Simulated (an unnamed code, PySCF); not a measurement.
This unnamed-code input computes the CCSD(T)/cc-pVDZ energy of formic acid in a triplet state at a non-planar geometry (the ground state is a planar singlet):

Unnamed-code input:
```yaml
crystal:
  periodic: [false, false, false]
  atoms:
    - {symbol: O, position_ang: [0.89016265, -0.65592177, 0.13419360]}
    - {symbol: C, position_ang: [-0.44143033, -0.29280363, 0.14470424]}
    - {symbol: O, position_ang: [-0.58962399, 1.00637853, -0.12751672]}
    - {symbol: H, position_ang: [1.38326062, -0.11463318, -0.50615387]}
    - {symbol: H, position_ang: [-1.13898795, -0.93219905, -0.41548666]}
basis:
  gaussian:
    orbitals: cc-pVDZ
magnetization: {spin_polarized: true, initial_magnetization: 2}
correlation: {method: ccsd_t, electrons: outside_noble_gas}
```

### Question
Write the same calculation for PySCF and say what it gives.

### Answer

```python
from pyscf import gto, scf, mp, cc as ccmod

mol = gto.M(
    atom='''
    O     0.89016265   -0.65592177    0.13419360
    C    -0.44143033   -0.29280363    0.14470424
    O    -0.58962399    1.00637853   -0.12751672
    H     1.38326062   -0.11463318   -0.50615387
    H    -1.13898795   -0.93219905   -0.41548666
    ''',
    basis='cc-pvdz',
    charge=0,
    spin=2,
    verbose=4,
)

mf = scf.UHF(mol)
mf.conv_tol = 1e-10
mf.max_cycle = 100
mf.kernel()
mo, _, stable, _ = mf.stability(return_status=True)
if not stable:
    mf.kernel(mf.make_rdm1(mo, mf.mo_occ))
mp2 = mp.MP2(mf, frozen=3).run()
cc = ccmod.CCSD(mf, frozen=3)
cc.max_cycle = 100
cc.kernel()
et = cc.ccsd_t()
print(f'E(CCSD(T)) = {cc.e_tot + et:.9f}')
```
It gives -189.14544 Eh, and the unnamed code -189.14543 Eh, a difference of 0.01 mEh, from the treatment of integrals.
